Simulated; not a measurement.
**CH₂O ··· CO₂**

The pair of CH₂O (SMILES C=O, atoms 1–4) and CO₂ (SMILES O=C=O, atoms 5–7), both closed shells, in one local arrangement (a lower one may exist), relaxed at PBE0-D4/def2-TZVP:

```xyz
7
angstrom
C 0.0805 -0.1437 -1.4918
O 0.8616 0.3443 -0.7264
H -0.8756 -0.5826 -1.1481
H 0.2788 -0.1787 -2.5808
O 0.8068 0.7095 2.4447
C -0.1088 0.1886 1.9709
O -1.0432 -0.3374 1.5315
```

Computed with an electronic-structure code (basis: def2-TZVPPD, with def2-QZVPPD for the basis limit); correlated methods freeze the cores. B3LYP uses VWN-RPA correlation. Extrapolation: Hartree–Fock as exp(−7.88 √X), correlation as X^−2.97. Interaction energies count from these two fragments, frozen as in the pair, with the counterpoise correction; negative means bound.

What is the interaction energy by CCSD(T) at an estimated basis limit (MP2 extrapolated from triple and quadruple zeta, plus CCSD(T) − MP2 in triple zeta)? (Judge from chemistry; the value comes from the calculation.)

Computed: -12.2 kJ/mol. Hartree–Fock alone gives -6.9 kJ/mol at the basis limit. It counts from the two fragments frozen as in the pair.

The same quantity by other methods in triple zeta, and each one's difference from that estimate:
| method | E_int (kJ/mol) | difference |
| --- | --- | --- |
| PBE-D4 | -11.5 | 0.7 |
| revPBE-D4 | -10.2 | 2.0 |
| BLYP-D4 | -11.1 | 1.1 |
| r2SCAN-D4 | -12.7 | -0.5 |
| B97M-V | -12.2 | 0.0 |
| PBE0-D4 | -11.8 | 0.3 |
| B3LYP-D4 | -12.3 | -0.1 |
| HSE06-D4 | -11.7 | 0.4 |
| wB97X-V | -12.7 | -0.5 |
| wB97M-V | -12.7 | -0.5 |
| B2PLYP | -8.5 | 3.6 |
| HF | -6.8 | 5.4 |
| MP2 | -10.3 | 1.9 |
| CCSD | -10.1 | 2.1 |
| CCSD(T) | -10.9 | 1.3 |
Differences are method less estimate.

Which atoms make the shortest contact between the fragments?

H3 and O7, 2.70 Å apart.

Basis-set superposition shift (counterpoise-corrected less uncorrected): CCSD(T) 1.8; MP2 1.8; HF 0.1; PBE0-D4 0.2; wB97M-V 0.2 kJ/mol.

The T1 diagnostic stays at or below 0.019.

For scale, one of the runs: CCSD(T)/def2-TZVPPD, 228 basis functions, launched by `dft run in.yaml --threads 4 --pin off --events-out ev --progress --plain --max-ram 9574MiB`. Time: 83 s of wall clock on 4 CPU threads of an Arm Neoverse V1; the host was shared. Peak host memory: 4.2 GiB.
